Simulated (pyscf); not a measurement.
`[OH][Ga]=[AsH]` + `[H][H]` → `[GaH]=[AsH]` + `[OH2]`, a four-centre exchange (singlet surface; Ga–O, H–H broken, Ga–H, H–O formed). Single points on ωB97X-D3(BJ)/def2-SVP structures (PySCF, gas phase). Energies in eV from the separated reactants.

Small-basis levels: PySCF, no dispersion term, spherical d functions. 

In single points SVWN5/6-31G*+LANL2DZ puts the saddle at 0.66 eV and the reaction energy at +0.83 eV. Should these be trusted to within a few kcal/mol? Compare with ωB97M-D3(BJ)/def2-TZVP.

ωB97M-D3(BJ)/def2-TZVP gives ΔE‡ = 1.18 eV and ΔE = +0.40 eV. SVWN5/6-31G*+LANL2DZ lies 0.53 eV under it in the barrier and 0.42 eV over it in the reaction energy, so on this step it does not hold to within 0.13 eV. At SVWN5/6-31G*+LANL2DZ this geometry lies under one side, so its ΔE‡ may be no barrier of that level. ωB97M-D3(BJ)/def2-TZVP has limits of its own. On the product side the descent ends in an adduct with a Ga–O contact, 0.62 eV under the separated species and 1.42 eV under the saddle at ωB97X-D3(BJ)/def2-TZVP. What is counted as broken (Ga–O) persists as a longer contact in the product adduct; parting that adduct is a step of its own. At the saddle there is also a short Ga–H contact that neither side keeps. HGa=AsH lies 0.53 eV over its isomer Ga–AsH₂ [singlet] (electronic energy, ωB97M-D3(BJ)/def2-TZVP). This is the saddle that the search found; another between the same sides may lie lower. In the def2 sets elements up to Kr have no core potential.
